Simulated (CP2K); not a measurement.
# One shape, several levels: C2H2F2 (1,2-difluoroethene)

Aim: a comparison of 3 runs (B3LYP/STO-3G, B3LYP/cc-pVDZ, PBE0/def2-SVP) of C2H2F2 (1,2-difluoroethene). 

The results are computed with CP2K 2026.2.

## (1) The system as given

The species is C2H2F2 (6 atoms), meant as a singlet with charge 0. SMILES: `F/C=C/F`. Geometry: relaxed at GFN2-xTB.

Bond lengths: F1–C2 1.335 Å, C2–C3 1.320 Å, C3–F4 1.335 Å, C2–H5 1.079 Å, C3–H6 1.079 Å. Angles: F1–C2–C3 120.7°, C2–C3–F4 120.6°, F1–C2–H5 113.7°, C3–C2–H5 125.7°, C2–C3–H6 125.8°, F4–C3–H6 113.7°.

## (2) Energy and forces at B3LYP/STO-3G (run 1)

calc.inp

```
&GLOBAL
   PROJECT_NAME calc
   RUN_TYPE ENERGY_FORCE
   PRINT_LEVEL MEDIUM
&END GLOBAL
&FORCE_EVAL
   METHOD Quickstep
   &DFT
      BASIS_SET_FILE_NAME ./sto_3g.basis
      POTENTIAL_FILE_NAME POTENTIAL
      &QS
         METHOD GAPW
         EPS_DEFAULT 1.0E-10
      &END QS
      &MGRID
         CUTOFF 280
         REL_CUTOFF 50
         NGRIDS 4
      &END MGRID
      &POISSON
         PERIODIC NONE
         POISSON_SOLVER MULTIPOLE
      &END POISSON
      &SCF
         SCF_GUESS ATOMIC
         EPS_SCF 1.0E-07
         MAX_SCF 100
         ADDED_MOS 5
         &DIAGONALIZATION
            ALGORITHM STANDARD
         &END DIAGONALIZATION
         &MIXING
            METHOD DIRECT_P_MIXING
            ALPHA 0.4
         &END MIXING
      &END SCF
      &XC
         &XC_FUNCTIONAL
            &HYB_GGA_XC_B3LYP
            &END HYB_GGA_XC_B3LYP
         &END XC_FUNCTIONAL
         &HF
            FRACTION 0.2
            &SCREENING
               EPS_SCHWARZ 1.0E-10
            &END SCREENING
            &MEMORY
               MAX_MEMORY 1050
            &END MEMORY
         &END HF
      &END XC
      &PRINT
         &MOMENTS
            PERIODIC F
            REFERENCE COM
            MAX_MOMENT 1
         &END MOMENTS
         &MO ON
            ENERGIES T
            OCCUPATION_NUMBERS T
            NDIGITS 6
            &EACH
               QS_SCF 0
            &END EACH
            ADD_LAST NUMERIC
         &END MO
         &LOWDIN ON
         &END LOWDIN
         &HIRSHFELD OFF
         &END HIRSHFELD
         &MO_MOLDEN ON
            NDIGITS 8
         &END MO_MOLDEN
      &END PRINT
   &END DFT
   &SUBSYS
      &CELL
         ABC 9 7.2 9.9
         PERIODIC NONE
      &END CELL
      &COORD
         F      3.482015     3.584575     3.508060
         C      4.559905     3.629845     4.294530
         C      4.438275     3.569835     5.607430
         F      5.517985     3.615535     6.391940
         H      5.489075     3.717025     3.752050
         H      3.510375     3.482975     6.151870
      &END COORD
      &KIND F
         BASIS_SET STO-3G
         POTENTIAL ALL
         LEBEDEV_GRID 194
         RADIAL_GRID 100
      &END KIND
      &KIND C
         BASIS_SET STO-3G
         POTENTIAL ALL
         LEBEDEV_GRID 194
         RADIAL_GRID 100
      &END KIND
      &KIND H
         BASIS_SET STO-3G
         POTENTIAL ALL
         LEBEDEV_GRID 194
         RADIAL_GRID 100
      &END KIND
   &END SUBSYS
   &PRINT
      &FORCES ON
      &END FORCES
   &END PRINT
&END FORCE_EVAL
```

On the command line:

```console
$ OMP_NUM_THREADS=1 cp2k.psmp -i calc.inp -o calc.out
```

What it wrote:

```text
CP2K| version string:                                       CP2K version 2026.2
[...]
 GLOBAL| Method name                                                        CP2K
[...]
 GLOBAL| Run type                                                   ENERGY_FORCE
[...]
 DFT| Spin restricted Kohn-Sham (RKS) calculation                            RKS
 DFT| Multiplicity                                                             1
[...]
 DFT| Charge                                                                   0
[...]
 FUNCTIONAL| HYB_GGA_XC_B3LYP:
[...]
 QS| Method:                                                                GAPW
[...]
 QS| Density cutoff [a.u.]:                                                140.0
[...]
 QS| Relative density cutoff [a.u.]:                                        25.0
[...]
                             - Atoms:                                          6
[...]
                             - Spherical basis functions:                     22
[...]
 Number of electrons:                                                         32
[...]
     1 P_Mix/Diag. 0.40E+00    1.0     1.28303073      -273.1873077226 -2.73E+02
[...]
    14 DIIS/Diag.  0.53E-07    0.7     0.00000004      -273.1774880490  1.71E-13
  *** SCF run converged in    14 steps ***
[...]
  Overlap energy of the core charge distribution:               0.00000852350145
  Self energy of the core charge distribution:               -270.17322052543756
  Core Hamiltonian energy:                                    -20.52768017998137
  Hartree energy:                                              71.70174565991444
  Exchange-correlation energy:                                -11.05252121036254
  Hartree-Fock Exchange energy:                                -6.28655738535249
[...]
 ENERGY| Total FORCE_EVAL ( QS ) energy [hartree]           -273.177488048952682
 FORCES| Atomic forces [hartree/bohr]
 FORCES|   Atom     x               y               z               |f|
 FORCES|      1 -3.72854518E-02 -1.40642592E-03 -3.03249880E-02   4.80810549E-02
 FORCES|      2 -1.82919833E-03  8.84283328E-04 -2.57423220E-02   2.58223752E-02
 FORCES|      3  2.12780438E-03 -8.45245372E-04  2.58318165E-02   2.59330818E-02
 FORCES|      4  3.70829629E-02  1.38948035E-03  3.02075395E-02   4.78494748E-02
 FORCES|      5  2.44235973E-02  1.83233380E-03 -3.78900602E-03   2.47835857E-02
 FORCES|      6 -2.45183990E-02 -1.85465265E-03  3.82492703E-03   2.48841655E-02
 FORCES| Sum     1.31545571E-06 -2.26458728E-07  7.96705549E-06
 FORCES| Total atomic force                                       8.07809882E-06
[...]
```

Run time: 12 s. Hardware: 1 thread of Arm Neoverse V1, shared host; peak memory 0.42 GiB.

## (3) Energy and gradient at B3LYP/cc-pVDZ (run 2)

calc.inp

```
&GLOBAL
  PROJECT_NAME calc
  RUN_TYPE ENERGY_FORCE
  PRINT_LEVEL MEDIUM
&END GLOBAL

&FORCE_EVAL
  METHOD QUICKSTEP
  &DFT
    BASIS_SET_FILE_NAME ./cc_pvdz.basis
    POTENTIAL_FILE_NAME POTENTIAL
    &QS
      METHOD GAPW
      EPS_DEFAULT 1.0E-10
    &END QS
    &MGRID
      CUTOFF 280
      REL_CUTOFF 50
      NGRIDS 4
    &END MGRID
    &POISSON
      PERIODIC NONE
      POISSON_SOLVER MULTIPOLE
    &END POISSON
    &SCF
      SCF_GUESS ATOMIC
      EPS_SCF 1.0E-07
      MAX_SCF 100
      ADDED_MOS 5
      &DIAGONALIZATION
        ALGORITHM STANDARD
      &END DIAGONALIZATION
      &MIXING
        METHOD DIRECT_P_MIXING
        ALPHA 0.4
      &END MIXING
    &END SCF
    &XC
      &XC_FUNCTIONAL
        &HYB_GGA_XC_B3LYP
        &END HYB_GGA_XC_B3LYP
      &END XC_FUNCTIONAL
      &HF
        FRACTION 0.2
        &SCREENING
          EPS_SCHWARZ 1.0E-10
        &END SCREENING
        &MEMORY
          MAX_MEMORY 1050
        &END MEMORY
      &END HF
    &END XC
    &PRINT
      &MOMENTS
        PERIODIC F
        REFERENCE COM
        MAX_MOMENT 1
      &END MOMENTS
      &MO ON
        ENERGIES T
        OCCUPATION_NUMBERS T
        NDIGITS 6
        &EACH
          QS_SCF 0
        &END EACH
        ADD_LAST NUMERIC
      &END MO
      &LOWDIN ON
      &END LOWDIN
      &HIRSHFELD OFF
      &END HIRSHFELD
    &END PRINT
  &END DFT
  &SUBSYS
    &CELL
      ABC 9 7.2 9.9
      PERIODIC NONE
    &END CELL
    &COORD
      F     -1.017590    -0.015390    -1.442920
      C      0.060300     0.029880    -0.656450
      C     -0.061330    -0.030130     0.656450
      F      1.018380     0.015570     1.440960
      H      0.989470     0.117060    -1.198930
      H     -0.989230    -0.116990     1.200890
    &END COORD
    &TOPOLOGY
      &CENTER_COORDINATES
      &END CENTER_COORDINATES
    &END TOPOLOGY
    &KIND F
      BASIS_SET cc-pVDZ
      POTENTIAL ALL
      LEBEDEV_GRID 194
      RADIAL_GRID 100
    &END KIND
    &KIND C
      BASIS_SET cc-pVDZ
      POTENTIAL ALL
      LEBEDEV_GRID 194
      RADIAL_GRID 100
    &END KIND
    &KIND H
      BASIS_SET cc-pVDZ
      POTENTIAL ALL
      LEBEDEV_GRID 194
      RADIAL_GRID 100
    &END KIND
  &END SUBSYS
  &PRINT
    &FORCES ON
    &END FORCES
  &END PRINT
&END FORCE_EVAL
```

On the command line:

```console
$ OMP_NUM_THREADS=1 cp2k.psmp -i calc.inp > calc.out 2>&1
```

What it wrote:

```text
CP2K| version string:                                       CP2K version 2026.2
[...]
 GLOBAL| Method name                                                        CP2K
[...]
 GLOBAL| Run type                                                   ENERGY_FORCE
[...]
 DFT| Spin restricted Kohn-Sham (RKS) calculation                            RKS
 DFT| Multiplicity                                                             1
[...]
 DFT| Charge                                                                   0
[...]
 FUNCTIONAL| HYB_GGA_XC_B3LYP:
[...]
 QS| Method:                                                                GAPW
[...]
 QS| Density cutoff [a.u.]:                                                140.0
[...]
 QS| Relative density cutoff [a.u.]:                                        25.0
[...]
                             - Atoms:                                          6
[...]
                             - Spherical basis functions:                     66
[...]
 Number of electrons:                                                         32
[...]
     1 P_Mix/Diag. 0.40E+00    3.2     0.92703462      -277.7155445100 -2.78E+02
[...]
    15 DIIS/Diag.  0.52E-07    1.0     0.00000004      -277.0607647736 -2.84E-13
  *** SCF run converged in    15 steps ***
[...]
  Overlap energy of the core charge distribution:               0.00000852350145
  Self energy of the core charge distribution:               -270.17322052543756
  Core Hamiltonian energy:                                    -22.90040200831226
  Hartree energy:                                              64.19081185145663
  Exchange-correlation energy:                                 -9.26664773318189
  Hartree-Fock Exchange energy:                                -6.23935110988174
[...]
 ENERGY| Total FORCE_EVAL ( QS ) energy [hartree]           -277.060764773613016
 FORCES| Atomic forces [hartree/bohr]
 FORCES|   Atom     x               y               z               |f|
 FORCES|      1 -1.00420079E-02 -4.36922868E-04 -6.19544088E-03   1.18074685E-02
 FORCES|      2 -1.25598130E-03  1.00981668E-04 -4.63926350E-03   4.80733316E-03
 FORCES|      3  1.51028500E-03 -5.54831029E-05  4.63461635E-03   4.87480336E-03
 FORCES|      4  9.86972093E-03  4.12045432E-04  6.18994384E-03   1.16574687E-02
 FORCES|      5  9.23020690E-03  7.20244520E-04 -1.90114387E-03   9.45144537E-03
 FORCES|      6 -9.31160784E-03 -7.41187241E-04  1.90783452E-03   9.53389908E-03
 FORCES| Sum     6.15761220E-07 -3.21590710E-07 -3.45352720E-06
 FORCES| Total atomic force                                       3.52270246E-06
[...]
```

Wall time 31 s (1 thread of Arm Neoverse V1, shared host); peak memory 0.44 GiB.

## (4) Energy and gradient at PBE0/def2-SVP (run 3)

job.inp

```
&GLOBAL
    PROJECT job
    RUN_TYPE ENERGY_FORCE
    PRINT_LEVEL MEDIUM
&END GLOBAL

&FORCE_EVAL
    METHOD Quickstep
    &DFT
        BASIS_SET_FILE_NAME ./def2_svp.basis
        POTENTIAL_FILE_NAME POTENTIAL
        &QS
            METHOD GAPW
            EPS_DEFAULT 1.0E-10
        &END QS
        ! real-space grids
        &MGRID
            CUTOFF 280
            REL_CUTOFF 50
            NGRIDS 4
        &END MGRID
        ! cluster boundary conditions
        &POISSON
            PERIODIC NONE
            POISSON_SOLVER MULTIPOLE
        &END POISSON
        ! SCF settings
        &SCF
            SCF_GUESS ATOMIC
            EPS_SCF 1.0E-07
            MAX_SCF 150
            ADDED_MOS 10
            &DIAGONALIZATION
                ALGORITHM STANDARD
            &END DIAGONALIZATION
            &MIXING
                METHOD DIRECT_P_MIXING
                ALPHA 0.4
            &END MIXING
        &END SCF
        &XC
            &XC_FUNCTIONAL
                &HYB_GGA_XC_PBEH
                &END HYB_GGA_XC_PBEH
            &END XC_FUNCTIONAL
            &HF
                FRACTION 0.25
                &SCREENING
                    EPS_SCHWARZ 1.0E-10
                &END SCREENING
                &MEMORY
                    MAX_MEMORY 1050
                &END MEMORY
            &END HF
        &END XC
        ! extra output
        &PRINT
            &MOMENTS
                PERIODIC F
                REFERENCE COM
                MAX_MOMENT 1
            &END MOMENTS
            &MO ON
                ENERGIES T
                OCCUPATION_NUMBERS T
                NDIGITS 6
                &EACH
                    QS_SCF 0
                &END EACH
                ADD_LAST NUMERIC
            &END MO
            &LOWDIN ON
            &END LOWDIN
            &HIRSHFELD OFF
            &END HIRSHFELD
            &MO_MOLDEN ON
                NDIGITS 8
            &END MO_MOLDEN
        &END PRINT
    &END DFT
    ! structure
    &SUBSYS
        ! vacuum box
        &CELL
            ABC 9 7.2 9.9
            PERIODIC NONE
        &END CELL
        &COORD
            F     -1.017590    -0.015390    -1.442920
            C      0.060300     0.029880    -0.656450
            C     -0.061330    -0.030130     0.656450
            F      1.018380     0.015570     1.440960
            H      0.989470     0.117060    -1.198930
            H     -0.989230    -0.116990     1.200890
        &END COORD
        &TOPOLOGY
            &CENTER_COORDINATES
            &END CENTER_COORDINATES
        &END TOPOLOGY
        &KIND F
            BASIS_SET def2-SVP
            POTENTIAL ALL
            LEBEDEV_GRID 194
            RADIAL_GRID 100
        &END KIND
        &KIND C
            BASIS_SET def2-SVP
            POTENTIAL ALL
            LEBEDEV_GRID 194
            RADIAL_GRID 100
        &END KIND
        &KIND H
            BASIS_SET def2-SVP
            POTENTIAL ALL
            LEBEDEV_GRID 194
            RADIAL_GRID 100
        &END KIND
    &END SUBSYS
    &PRINT
        &FORCES ON
        &END FORCES
    &END PRINT
&END FORCE_EVAL
```

On the command line:

```console
$ OMP_NUM_THREADS=1 cp2k.psmp -i job.inp > job.out 2>&1
```

What it wrote:

```text
CP2K| version string:                                       CP2K version 2026.2
[...]
 GLOBAL| Method name                                                        CP2K
[...]
 GLOBAL| Run type                                                   ENERGY_FORCE
[...]
 DFT| Spin restricted Kohn-Sham (RKS) calculation                            RKS
 DFT| Multiplicity                                                             1
[...]
 DFT| Charge                                                                   0
[...]
 FUNCTIONAL| HYB_GGA_XC_PBEH:
[...]
 QS| Method:                                                                GAPW
[...]
 QS| Density cutoff [a.u.]:                                                140.0
[...]
 QS| Relative density cutoff [a.u.]:                                        25.0
[...]
                             - Atoms:                                          6
[...]
                             - Spherical basis functions:                     66
[...]
 Number of electrons:                                                         32
[...]
     1 P_Mix/Diag. 0.40E+00    2.1     0.40553776      -277.2317763532 -2.77E+02
[...]
    14 DIIS/Diag.  0.11E-06    0.8     0.00000002      -276.5547265599  5.68E-14
  *** SCF run converged in    14 steps ***
[...]
  Overlap energy of the core charge distribution:               0.00000852350145
  Self energy of the core charge distribution:               -270.17322052543756
  Core Hamiltonian energy:                                    -22.83101959823880
  Hartree energy:                                              64.15370840951779
  Exchange-correlation energy:                                 -8.85828256005967
  Hartree-Fock Exchange energy:                                -7.78372798808303
[...]
 ENERGY| Total FORCE_EVAL ( QS ) energy [hartree]           -276.554726559857102
 FORCES| Atomic forces [hartree/bohr]
 FORCES|   Atom     x               y               z               |f|
 FORCES|      1  1.63980752E-03  4.10544308E-05  2.61750308E-03   3.08900899E-03
 FORCES|      2 -1.31141252E-02 -4.75120657E-04 -1.12560435E-02   1.72888558E-02
 FORCES|      3  1.33879910E-02  5.24932043E-04  1.12276626E-02   1.74806826E-02
 FORCES|      4 -1.82734424E-03 -7.01509947E-05 -2.59991072E-03   3.17862296E-03
 FORCES|      5  9.75206055E-03  7.70143667E-04 -2.22912601E-03   1.00331854E-02
 FORCES|      6 -9.83698382E-03 -7.91197396E-04  2.23984385E-03   1.01197403E-02
 FORCES| Sum     1.40577562E-06 -3.38906174E-07 -7.07134998E-08
 FORCES| Total atomic force                                       1.44777861E-06
[...]
```

Wall time 18 s (1 thread of Arm Neoverse V1, shared host); peak memory 0.44 GiB.

## (5) All runs side by side

| run | level | properties | iteration cap | energy (Eh) | dipole moment (D) | HOMO energy (eV) | LUMO energy (eV) | wall time |
| --- | --- | --- | --- | --- | --- | --- | --- | --- |
| 1 | B3LYP/STO-3G | (lowdin, molden) | 100 | -273.177488 | 0.00 | -3.65 | 3.71 | 12 s |
| 2 | B3LYP/cc-pVDZ | (lowdin) | 100 | -277.060765 | 0.00 | -7.01 | 0.43 | 31 s |
| 3 | PBE0/def2-SVP | (lowdin, molden) | 150 | -276.554727 | 0.00 | -7.42 | 0.54 | 18 s |

## (6) Summary of results

| quantity | value |
| --- | --- |
| run 3: total energy | -276.55473 Eh |
| run 3: dipole moment | 0.00 D |
| run 3: HOMO energy | -7.42 eV |
| run 3: LUMO energy | 0.54 eV |
| run 3: HOMO–LUMO gap | 7.96 eV |
| run 3: largest force on an atom | 0.899 eV/Å |

What this shows: The HOMO–LUMO gap runs from 7.36 eV (B3LYP/STO-3G) to 7.96 eV (PBE0/def2-SVP). The two ends differ in method and basis. Totals of different functionals can't be ranked against each other. In run 1 the basis is minimal, so the values are rough. All runs together took 61 s, the longest 31 s.
